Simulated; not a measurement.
**C2H5FS: rigid scan of one bond length, by script**

A script is to give a rigid scan of one bond length; the system is C2H5FS. SMILES: CC(F)S.

Computed with an electronic-structure code, driven from Python. Level of theory: PBE0/def2-SVP.

### 1 Starting point

Bond lengths: C1–C2 1.472 Å, C2–F3 1.329 Å, C2–S4 1.741 Å, C1–H5 1.148 Å, C1–H6 1.145 Å, C1–H7 1.087 Å, C2–H8 1.088 Å, S4–H9 1.363 Å. Angles: C1–C2–F3 107.1°, C1–C2–S4 113.6°, C1–C2–H8 109.0°, F3–C2–S4 107.1°, F3–C2–H8 107.0°, S4–C2–H8 112.7°, C2–C1–H5 112.2°, C2–C1–H6 112.8°, C2–C1–H7 114.4°, H5–C1–H6 104.0°, H5–C1–H7 107.3°, H6–C1–H7 105.3°, C2–S4–H9 99.8°.

Input file c2h5fs.xyz:

```xyz
9

C     0.17910    0.54670   -0.73090
C     0.19130   -0.65460    0.12040
F     1.21390   -0.52790    0.96030
S    -1.24460   -0.83690    1.08740
H    -0.69460    0.54250   -1.47610
H     0.03090    1.51230   -0.13450
H     1.09030    0.70000   -1.30280
H     0.39410   -1.52550   -0.49900
H    -1.07190    0.19710    1.95810
```

### 2 Script

run_scan.py reads:

```python
"""Potential curve of C2H5FS along one bond."""

import dft as az
import numpy as np

geometry = az.Crystal.molecule_from_extxyz("c2h5fs.xyz")

symbols = [site.symbol for site in geometry.cartesian_sites]
start = np.array([site.position_ang for site in geometry.cartesian_sites])
axis = (start[0] - start[1]) / np.linalg.norm(start[0] - start[1])
moving = [0, 4, 5, 6]
lengths, energies = [1.25, 1.35, 1.47, 1.62, 1.84, 2.21, 2.65, 3.24], []
for length in lengths:
    xyz = start.copy()
    xyz[moving] += (length - np.linalg.norm(start[0] - start[1])) * axis
    point = az.Crystal.molecule()
    for symbol, place in zip(symbols, xyz):
        point = point.atom(symbol, place.tolist())
    job = (
        point.calculation()
        .basis(gaussian="def2-SVP")  # atom-centred Gaussian functions
        .functional("pbe0")
        .spin("collinear")  # two spin channels
    )
    r = job.run().report
    energies.append(r["free_energy_ev"])
    print(f"r = {length:6.3f} A  E = {energies[-1]:.5f} eV  <S^2> = {abs(r['mean_field']['state']['spin_squared']):.3f}")

print("energy above the lowest point (eV):", [round(e - min(energies), 3) for e in energies])
```

### 3 What the engine is handed

The package turns the script's settings into the engine's input (first run):

```yaml
crystal:
  periodic: [false, false, false]
  atoms:
    - { symbol: C, position_ang: [0.1809428089920802, 0.36524373424705336, -0.6023112053313215] }
    - { symbol: C, position_ang: [0.1913, -0.6546, 0.1204] }
    - { symbol: F, position_ang: [1.2139, -0.5279, 0.9603] }
    - { symbol: S, position_ang: [-1.2446, -0.8369, 1.0874] }
    - { symbol: H, position_ang: [-0.6927571910079198, 0.3610437342470534, -1.3475112053313216] }
    - { symbol: H, position_ang: [0.0327428089920802, 1.3308437342470534, -0.005911205331321556] }
    - { symbol: H, position_ang: [1.0921428089920802, 0.5185437342470534, -1.1742112053313214] }
    - { symbol: H, position_ang: [0.3941, -1.5255, -0.499] }
    - { symbol: H, position_ang: [-1.0719, 0.1971, 1.9581] }
basis:
  gaussian:
    orbitals: def2-SVP
hamiltonian:
  xc: pbe0
magnetization:
  spin_polarized: true
```

### 4 Running it

Run with:

```bash
$ python run_scan.py
```

Log:

```text
r =  1.250 A  E = -15689.62093 eV  <S^2> = 0.000
r =  1.350 A  E = -15690.79272 eV  <S^2> = 0.000
r =  1.470 A  E = -15691.30767 eV  <S^2> = 0.000
r =  1.620 A  E = -15691.20907 eV  <S^2> = 0.000
r =  1.840 A  E = -15690.44238 eV  <S^2> = 0.000
r =  2.210 A  E = -15688.87644 eV  <S^2> = 0.000
r =  2.650 A  E = -15687.47547 eV  <S^2> = 0.409
r =  3.240 A  E = -15686.94960 eV  <S^2> = 0.893
energy above the lowest point (eV): [1.687, 0.515, 0.0, 0.099, 0.865, 2.431, 3.832, 4.358]
```

Wall time 49 s (1 thread of Arm Neoverse V1, shared host); peak memory 0.29 GiB.

### 5 Inputs of later runs

The engine's inputs for some of the other runs:

Run 2, against run 1:

```diff
@@ -4 +4 @@
-    - { symbol: C, position_ang: [0.1809428089920802, 0.36524373424705336, -0.6023112053313215] }
+    - { symbol: C, position_ang: [0.18011423371144664, 0.4468312329868177, -0.6601281017578273] }
@@ -8,3 +8,3 @@
-    - { symbol: H, position_ang: [-0.6927571910079198, 0.3610437342470534, -1.3475112053313216] }
-    - { symbol: H, position_ang: [0.0327428089920802, 1.3308437342470534, -0.005911205331321556] }
-    - { symbol: H, position_ang: [1.0921428089920802, 0.5185437342470534, -1.1742112053313214] }
+    - { symbol: H, position_ang: [-0.6935857662885534, 0.4426312329868177, -1.4053281017578272] }
+    - { symbol: H, position_ang: [0.03191423371144662, 1.4124312329868178, -0.06372810175782731] }
+    - { symbol: H, position_ang: [1.0913142337114468, 0.6001312329868177, -1.2320281017578272] }
```

Run 4, against run 1:

```diff
@@ -4 +4 @@
-    - { symbol: C, position_ang: [0.1809428089920802, 0.36524373424705336, -0.6023112053313215] }
+    - { symbol: C, position_ang: [0.17787708045373596, 0.6671174795841812, -0.8162337221093927] }
@@ -8,3 +8,3 @@
-    - { symbol: H, position_ang: [-0.6927571910079198, 0.3610437342470534, -1.3475112053313216] }
-    - { symbol: H, position_ang: [0.0327428089920802, 1.3308437342470534, -0.005911205331321556] }
-    - { symbol: H, position_ang: [1.0921428089920802, 0.5185437342470534, -1.1742112053313214] }
+    - { symbol: H, position_ang: [-0.6958229195462641, 0.6629174795841812, -1.5614337221093928] }
+    - { symbol: H, position_ang: [0.029677080453735946, 1.6327174795841812, -0.21983372210939275] }
+    - { symbol: H, position_ang: [1.089077080453736, 0.8204174795841812, -1.3881337221093928] }
```

Run 7, against run 1:

```diff
@@ -4 +4 @@
-    - { symbol: C, position_ang: [0.1809428089920802, 0.36524373424705336, -0.6023112053313215] }
+    - { symbol: C, position_ang: [0.16934275506321006, 1.5074687166037528, -1.4117477553024016] }
@@ -8,3 +8,3 @@
-    - { symbol: H, position_ang: [-0.6927571910079198, 0.3610437342470534, -1.3475112053313216] }
-    - { symbol: H, position_ang: [0.0327428089920802, 1.3308437342470534, -0.005911205331321556] }
-    - { symbol: H, position_ang: [1.0921428089920802, 0.5185437342470534, -1.1742112053313214] }
+    - { symbol: H, position_ang: [-0.70435724493679, 1.5032687166037528, -2.1569477553024017] }
+    - { symbol: H, position_ang: [0.02114275506321004, 2.473068716603753, -0.8153477553024016] }
+    - { symbol: H, position_ang: [1.08054275506321, 1.6607687166037528, -1.9836477553024014] }
```

Lines on the test bed's own set-up are left out of the output.

### 6 The runs side by side

The 8 runs, in the order started:

| run | distance (Å) | energy from run 3 (eV) | <S²> | SCF cycles | CPU time (s) |
| --- | --- | --- | --- | --- | --- |
| 1 | 1.25 | 1.6867 | 0.00 | 17 | 4.9 |
| 2 | 1.35 | 0.5149 | 0.00 | 17 | 4.8 |
| 3 | 1.47 | 0.0000 | 0.00 | 17 | 4.8 |
| 4 | 1.62 | 0.0986 | 0.00 | 17 | 4.8 |
| 5 | 1.84 | 0.8653 | 0.00 | 17 | 4.7 |
| 6 | 2.21 | 2.4312 | 0.00 | 18 | 4.7 |
| 7 | 2.65 | 3.8322 | 0.41 | 35 | 9.3 |
| 8 | 3.24 | 4.3581 | 0.89 | 53 | 10 |

### 7 Summary of results

```
                  quantity     value
             runs compared         8
           range of energy  4.358 eV
lowest point, distance (Å)      1.47
```

The lowest point, at 1.47, lies inside the range. The ends stand 1.69 and 4.36 eV above it. The distance scanned is the script's pair 1, 0. <S²> moves from 0.00 to 0.89: along the scan the mean field breaks spin symmetry. Notes:
- The rest of the molecule is held rigid at a force-field or estimated start geometry, and the basis set is modest; single-reference methods fail as a bond breaks.
